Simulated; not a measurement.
Nudged elastic band run: BFH₄S

Input file:

```yaml
crystal:
  periodic: [false, false, false]
  atoms:
    - { symbol: B, position_ang: [0.03734, 0.062736, 0.052641] }
    - { symbol: H, position_ang: [0.310092, 0.692483, 1.04185] }
    - { symbol: H, position_ang: [0.844835, -0.000852, -0.838058] }
    - { symbol: F, position_ang: [-1.276595, 0.040447, -0.313006] }
    - { symbol: S, position_ang: [0.375279, -1.955475, 0.892353] }
    - { symbol: H, position_ang: [-0.244477, -2.669606, -0.07364] }
    - { symbol: H, position_ang: [-0.695075, -2.006934, 1.716158] }
basis:
  gaussian: { orbitals: def2-mTZVP }
hamiltonian:
  xc: pbe0
neb:
  order_check: false
  images: 7
  f_tol: 0.03
  max_iterations: 60
  final_atoms:
    - { symbol: B, position_ang: [0.13794703, -0.67974522, -0.63932212] }
    - { symbol: H, position_ang: [-0.4522659, 0.4820666, 2.6868278] }
    - { symbol: H, position_ang: [1.00165395, 0.13935174, -0.64408413] }
    - { symbol: F, position_ang: [-1.11837904, -0.31009825, -0.84178464] }
    - { symbol: S, position_ang: [0.5733903, -2.39775088, -0.35786765] }
    - { symbol: H, position_ang: [-0.68405544, -2.89317117, -0.44211422] }
    - { symbol: H, position_ang: [-0.1068919, -0.17785382, 2.71664296] }
  initial_path:
    images:
      - { positions_ang: [[0.03734, 0.062736, 0.052641], [0.310092, 0.692483, 1.04185], [0.844835, -0.000852, -0.838058], [-1.276595, 0.040447, -0.313006], [0.375279, -1.955475, 0.892353], [-0.244477, -2.669606, -0.07364], [-0.695075, -2.006934, 1.716158]] }
      - { positions_ang: [[0.008659, 0.04876245, 0.040584], [0.22265962, 0.51882943, 1.16736855], [0.86731434, 0.02310223, -0.78231308], [-1.26556332, 0.00953049, -0.39175464], [0.33169251, -1.98133422, 0.83835678], [-0.31042836, -2.73315736, -0.09664381], [-0.50293479, -1.72293401, 1.70270021]] }
      - { positions_ang: [[-0.020022, 0.03478889, 0.028527], [0.13522725, 0.34517587, 1.2928871], [0.88979369, 0.04705645, -0.72656817], [-1.25453165, -0.02138602, -0.47050327], [0.28810602, -2.00719345, 0.78436056], [-0.37637973, -2.79670873, -0.11964763], [-0.31079457, -1.43893402, 1.68924241]] }
      - { positions_ang: [[-0.048703, 0.02081534, 0.01647001], [0.04779487, 0.1715223, 1.41840565], [0.91227303, 0.07101068, -0.67082325], [-1.24349997, -0.05230253, -0.54925191], [0.24451952, -2.03305267, 0.73036433], [-0.44233109, -2.86026009, -0.14265144], [-0.11865436, -1.15493402, 1.67578462]] }
      - { positions_ang: [[-0.077384, 0.00684179, 0.00441301], [-0.03963751, -0.00213126, 1.54392419], [0.93475238, 0.09496491, -0.61507834], [-1.2324683, -0.08321905, -0.62800055], [0.20093303, -2.05891189, 0.67636811], [-0.50828246, -2.92381146, -0.16565526], [0.07348585, -0.87093403, 1.66232683]] }
      - { positions_ang: [[-0.02355124, -0.16480496, -0.15652077], [-0.14279461, 0.1189182, 1.82965009], [0.95147777, 0.10606162, -0.62232979], [-1.20394598, -0.13993885, -0.68144657], [0.29404735, -2.14362164, 0.41780917], [-0.5522257, -2.91615138, -0.23477], [0.02839142, -0.69766398, 1.92590586]] }
      - { positions_ang: [[0.03028152, -0.33645171, -0.31745456], [-0.2459517, 0.23996767, 2.115376], [0.96820316, 0.11715832, -0.62958123], [-1.17542367, -0.19665865, -0.73489259], [0.38716166, -2.22833139, 0.15925023], [-0.59616895, -2.90849131, -0.30388474], [-0.01670302, -0.52439393, 2.18948489]] }
      - { positions_ang: [[0.08411427, -0.50809847, -0.47838834], [-0.3491088, 0.36101713, 2.4011019], [0.98492856, 0.12825503, -0.63683268], [-1.14690136, -0.25337845, -0.78833861], [0.48027598, -2.31304114, -0.09930871], [-0.64011219, -2.90083124, -0.37299948], [-0.06179746, -0.35112387, 2.45306393]] }
      - { positions_ang: [[0.13794703, -0.67974522, -0.63932212], [-0.4522659, 0.4820666, 2.6868278], [1.00165395, 0.13935174, -0.64408413], [-1.11837904, -0.31009825, -0.84178464], [0.5733903, -2.39775088, -0.35786765], [-0.68405544, -2.89317117, -0.44211422], [-0.1068919, -0.17785382, 2.71664296]] }
```

Command:

```bash
$ dft run input.yaml --threads 1 --pin off --max-ram 2048MiB --backend cpu --events-out ev --progress --plain --runs-dir out
```

Output, in part (warnings, iteration lines, the closing report on the highest movable image, with atoms numbered from 0):

```
NEB end point (image 0): max|allowed force component| = 7.975e-3 eV/Å (the criterion of neb.relax_end_points is 1.000e-2)
NEB end point (image 8): max|allowed force component| = 2.207e-2 eV/Å (the criterion of neb.relax_end_points is 1.000e-2)
NEB iter   1: max|band force component| = 5.506e0 eV/Å  barrier→ = 3.1910 eV  barrier← = 3.6444 eV  Δτ_max = 0.2000 Å  (214 SCF iters)
NEB iter   2: max|band force component| = 3.360e0 eV/Å  barrier→ = 1.7008 eV  barrier← = 2.1542 eV  Δτ_max = 0.2000 Å  (203 SCF iters)
NEB iter   3: max|band force component| = 3.457e0 eV/Å  barrier→ = 1.1291 eV  barrier← = 1.5826 eV  Δτ_max = 0.2000 Å  (208 SCF iters)
NEB iter   4: max|band force component| = 1.482e0 eV/Å  barrier→ = 0.9383 eV  barrier← = 1.3917 eV  Δτ_max = 0.1730 Å  (206 SCF iters)
NEB iter   5: max|band force component| = 1.805e0 eV/Å  barrier→ = 0.7514 eV  barrier← = 1.2048 eV  Δτ_max = 0.0886 Å  (203 SCF iters)
NEB iter   6: max|band force component| = 1.078e0 eV/Å  barrier→ = 0.7820 eV  barrier← = 1.2355 eV  CI = image 4  Δτ_max = 0.1764 Å  (203 SCF iters)
NEB iter   7: max|band force component| = 5.818e-1 eV/Å  barrier→ = 0.8934 eV  barrier← = 1.3469 eV  CI = image 4  Δτ_max = 0.1668 Å  (200 SCF iters)
NEB iter   8: max|band force component| = 1.172e0 eV/Å  barrier→ = 0.9931 eV  barrier← = 1.4465 eV  CI = image 4  Δτ_max = 0.0846 Å  (200 SCF iters)
NEB iter   9: max|band force component| = 8.479e-1 eV/Å  barrier→ = 0.9573 eV  barrier← = 1.4107 eV  CI = image 4  Δτ_max = 0.0794 Å  (198 SCF iters)
NEB iter  10: max|band force component| = 2.876e-1 eV/Å  barrier→ = 0.9370 eV  barrier← = 1.3904 eV  CI = image 4  Δτ_max = 0.0647 Å  (199 SCF iters)
NEB iter  11: max|band force component| = 2.321e-1 eV/Å  barrier→ = 0.9362 eV  barrier← = 1.3897 eV  CI = image 4  Δτ_max = 0.0295 Å  (201 SCF iters)
NEB iter  12: max|band force component| = 1.699e-1 eV/Å  barrier→ = 0.9334 eV  barrier← = 1.3868 eV  CI = image 4  Δτ_max = 0.0274 Å  (180 SCF iters)
NEB iter  13: max|band force component| = 6.771e-2 eV/Å  barrier→ = 0.9300 eV  barrier← = 1.3834 eV  CI = image 4  Δτ_max = 0.0193 Å  (171 SCF iters)
NEB iter  14: max|band force component| = 6.065e-2 eV/Å  barrier→ = 0.9295 eV  barrier← = 1.3829 eV  CI = image 4  Δτ_max = 0.0238 Å  (162 SCF iters)
NEB iter  15: max|band force component| = 5.355e-2 eV/Å  barrier→ = 0.9293 eV  barrier← = 1.3827 eV  CI = image 4  Δτ_max = 0.0197 Å  (164 SCF iters)
NEB iter  16: max|band force component| = 1.392e-1 eV/Å  barrier→ = 0.9292 eV  barrier← = 1.3827 eV  CI = image 4  Δτ_max = 0.0098 Å  (165 SCF iters)
NEB iter  17: max|band force component| = 4.508e-2 eV/Å  barrier→ = 0.9292 eV  barrier← = 1.3827 eV  CI = image 4  Δτ_max = 0.0064 Å  (145 SCF iters)
NEB iter  18: max|band force component| = 1.084e-2 eV/Å  barrier→ = 0.9292 eV  barrier← = 1.3827 eV  CI = image 4  Δτ_max = 0.0000 Å  (314 SCF iters)
Total energy: -14287.59128682 eV, -525.0592953133 hartree
Atom 0 at    -0.026404    -0.240285     0.061147 Å, force     0.000849    -0.002536     0.001346 eV/Å
Atom 1 at    -0.226042     0.063244     1.319328 Å, force     0.000266     0.000503     0.000874 eV/Å
Atom 2 at     0.989435     0.309444    -0.235097 Å, force    -0.000232     0.000688    -0.000335 eV/Å
Atom 3 at    -1.175216    -0.092803    -0.630996 Å, force    -0.000827     0.000566    -0.001518 eV/Å
Atom 4 at     0.505071    -2.208975     0.289840 Å, force    -0.000257     0.001043     0.000174 eV/Å
Atom 5 at    -0.759276    -2.676884     0.405551 Å, force    -0.000181     0.000002    -0.000017 eV/Å
Atom 6 at     0.043831    -0.990942     1.268526 Å, force     0.000381    -0.000266    -0.000525 eV/Å
Dipole moment:    -0.023515    -0.172431     0.338993 e Å
```

The run converged. A vibrational analysis at the climbing image gives one clearly imaginary mode, 952i cm⁻¹: a first-order saddle point. The orbitals stay closed-shell, which can raise the energy where a bond breaks towards radicals; this wasn't checked here.

Final band (atoms are numbered from 1 in the order of the input):

| image | path coordinate (Å) | energy (eV) | B1–H2 (Å) | S5–H7 (Å) | H2–H7 (Å) |
| --- | --- | --- | --- | --- | --- |
| 0 | 0.00 | 0.00 | 1.20 | 1.35 | 2.96 |
| 1 | 0.78 | 0.04 | 1.20 | 1.35 | 2.81 |
| 2 | 1.55 | 0.07 | 1.20 | 1.35 | 2.75 |
| 3 | 2.33 | 0.29 | 1.21 | 1.35 | 1.89 |
| 4 | 3.10 | 0.93 | 1.31 | 1.63 | 1.09 |
| 5 | 3.80 | 0.13 | 1.90 | 2.27 | 0.77 |
| 6 | 4.50 | -0.33 | 2.49 | 2.79 | 0.75 |
| 7 | 5.20 | -0.44 | 3.03 | 3.34 | 0.74 |
| 8 | 5.89 | -0.45 | 3.57 | 3.85 | 0.75 |

Time of the run: 4.5 min on 1 thread of Arm Neoverse V1, on a shared host, peak memory 0.13 GiB.
